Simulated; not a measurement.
# A rate constant, worked out

An elementary step of Si$_{2}$H$_{5}$, doublet (Si₂H₅ ([SiH2][SiH3]) → Si₂H₅ ([SiH2][SiH3]); H–Si broken or loosened, H–Si formed or tightened). The start structure is the reactant molecule, and the electronic barrier above it is 1.330 eV by CCSD(T) at an estimated basis limit (MP2 extrapolated from triple and quadruple zeta, plus CCSD(T) − MP2 in triple zeta). Computed with an electronic-structure code (basis: def2-TZVPP and def2-QZVPP); correlated methods freeze the cores; orbitals are unrestricted. Extrapolation: Hartree–Fock as exp(−7.88 √X), correlation as X^−2.97. Harmonic wavenumbers at PBE0-D4/def2-TZVP, in cm⁻¹:

Start: 130, 375, 390, 437, 578, 627, 859, 923, 935, 938, 2199, 2205, 2222, 2224, 2234.

Saddle: 261i, 108, 318, 431, 663, 698, 870, 877, 901, 1178, 1495, 2172, 2172, 2198, 2212.

Task: Work out the transition-state-theory rate constant at 400 K from these numbers alone (harmonic vibrations; rotation, path degeneracy and anharmonicity left out), and the Wigner tunnelling factor. Use 1 cm⁻¹ = 1.2398 × 10⁻⁴ eV and k_B = 8.617 × 10⁻⁵ eV/K.

Result: Zero-point energies, half the sums: start 17276/2 cm⁻¹ = 1.0710 eV; saddle, real modes only, 16293/2 cm⁻¹ = 1.0100 eV.
Barrier with zero-point energy: 1.330 + 1.0100 − 1.0710 = 1.2690 eV.
k_BT = 0.03447 eV, so the barrier is 36.82 k_BT.
Vibrational partition functions from the zero-point level, ln q = −Σ ln(1 − exp(−hν/k_BT)): start 2.200, saddle 2.086.
k = (k_BT/h) exp(ln q‡ − ln q) exp(−E0/k_BT), with log₁₀(k_BT/h in s⁻¹) = 12.92: log₁₀ k = 12.92 + (-0.114 − 36.82)/2.3026 = -3.12, so k ≈ 8 × 10^(-4) s⁻¹.
Wigner factor: 1 + (hν‡/k_BT)²/24 = 1 + (0.94)²/24 = 1.04. A change of 1 kcal/mol (0.043 eV) in the barrier would change k by a factor of 3.5 at this temperature.

T1 diagnostic: at most 0.028. ⟨S²⟩ of the unrestricted Hartree–Fock references: 0.76 to 0.87 (a pure state has 0.75). The unrestricted reference is spin-contaminated, which hurts MP2 most.

Labels in which every atom is bracketed show which atoms are joined, not bond orders.

For scale, one of the runs: CCSD(T)/def2-TZVPP, 154 basis functions, launched by `dft run in.yaml --threads 2 --pin off --events-out ev --progress --plain --max-ram 4352MiB`. Time: 38 s of wall clock on 2 CPU threads of an Arm Neoverse V1; the host was shared. Peak host memory: 2.1 GiB.
